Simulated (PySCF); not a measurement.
**What PySCF settings do for O3P⁻**

Base input, run as `OMP_NUM_THREADS=1 python input.py` with PySCF 2.14:

```python
from pyscf import gto, scf
from pyscf.prop.polarizability import rhf as pol

mol = gto.M(
    atom='P 0 0 0; O 1.5121 0 0; O -0.7561 1.3095 0; O -0.7561 -1.3095 0',
    basis='jorge-dzp',
    charge=-1,
    spin=0,
    verbose=4,
)
mf = scf.RHF(mol)
mf.kernel()
print('polarizability (a.u.)')
print(pol.Polarizability(mf).polarizability().round(4))
mf.dip_moment()
print('orbital energies (hartree):', mf.mo_energy[..., max(0, mol.nelec[1]-3):mol.nelec[0]+3].round(4))
```

Base result: E(SCF) = -565.455543 Eh, 9 cycles, α(xx, yy, zz) = 26.7, 26.7, 16.0 bohr³. The basis has no diffuse functions, which an anion needs. The dipole of an ion depends on the origin.

Hardware: Arm Neoverse N1, 1 thread, shared host. Wall time 2.7 s, peak memory 0.14 GiB.

Each row names what differs from the base; energies in brackets are changes from the base.

| change | result | wall time (s) |
| --- | --- | --- |
| spin (2S): 0 → 42 [unsound on purpose] [runs as restricted open-shell] | stops with AssertionError | 1.4 |
| smearing width (hartree): none → 0.05; step after the SCF: polarizability → none | E(SCF) = -565.446775 Eh (+0.2386 eV), 14 cycles | 2.1 |
| step after the SCF: polarizability → gradient | E(SCF) = -565.455543 Eh (+0.0000 eV), 9 cycles | 4.9 |
| smearing width (hartree): none → 0.2; step after the SCF: polarizability → none [unsound on purpose] | E(SCF) = -563.798889 Eh (+45.0798 eV) | 2.2 |
| geometry: coordinates × 1 → coordinates × 0.3 [unsound on purpose] | E(SCF) = -511.546357 Eh, 9 cycles, α(xx, yy, zz) = 90.0, 90.0, 18.8 bohr³ | 2.8 |
| point-group symmetry: off → on | E(SCF) = -565.455543 Eh (+0.0000 eV), 9 cycles, α(xx, yy, zz) = 26.7, 26.7, 16.0 bohr³ | 2.6 |
| basis set: jorge-dzp → sbkjc; core potential: off → on [no diffuse functions for the anion] | E(SCF) = -53.273209 Eh, 9 cycles, α(xx, yy, zz) = 28.8, 28.8, 14.2 bohr³ | 1.4 |
| geometry: coordinates × 1 → coordinates × 0.88 | E(SCF) = -565.338465 Eh (+3.1858 eV), 9 cycles, α(xx, yy, zz) = 20.3, 20.3, 14.4 bohr³ | 2.6 |
